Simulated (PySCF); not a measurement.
# Level of theory and bond dissociation enthalpies: butylamine

Structure: `CCCCN` (C4H11N). Optimised structure (Å), atoms numbered from 1:
```
C     2.2519    0.1370   -0.1669
C     0.7604   -0.0179   -0.4143
C    -0.0255   -0.3764    0.8391
C    -1.5309   -0.4502    0.6235
N    -2.0644    0.8280    0.1908
H     2.6944   -0.7912    0.2308
H     2.4546    0.9349    0.5662
H     2.7932    0.3924   -1.0907
H     0.3389    0.9094   -0.8338
H     0.5878   -0.7969   -1.1785
H     0.3251   -1.3429    1.2420
H     0.1862    0.3687    1.6300
H    -2.0023   -0.8495    1.5475
H    -1.7400   -1.1915   -0.1678
H    -3.0534    0.7507   -0.0335
H    -1.9927    1.5113    0.9431
```

All levels share the PBE0-D3(BJ)/def2-SVP structures and the GFN2-xTB thermal terms; only the single-point energies (PySCF) change. Values are bond dissociation enthalpies (298 K, kJ/mol).

| level | C3–C4 | C4–N5 | C2–C3 | C1–C2 | C4–H | time |
| --- | --- | --- | --- | --- | --- | --- |
| B3LYP-D3(BJ)/def2-TZVP | 313 | 336 | 340 | 351 | 369 | 2.1 min |
| PBE0-D3(BJ)/def2-TZVP | 326 | 348 | 351 | 362 | 363 | – |
| PBE0-D3(BJ)/6-31G | 328 | 356 | 362 | 372 | 360 | 23 s |
| PBE0-D3(BJ)/def2-SVP | 339 | 365 | 366 | 376 | 362 | 44 s |

Times are wall times for all single points of a level on 1 thread of Arm Neoverse V1, a shared host; the dash marks the run that also made the structures.

The widest spread is that of C4–N5: 29 kJ/mol, from 336 to 365.

Known limits: the order of C4–N5 and C2–C3, of C1–C2 and C4–H is undecided: the gaps lie inside the method's error (some 10 kJ/mol, one structure a species).
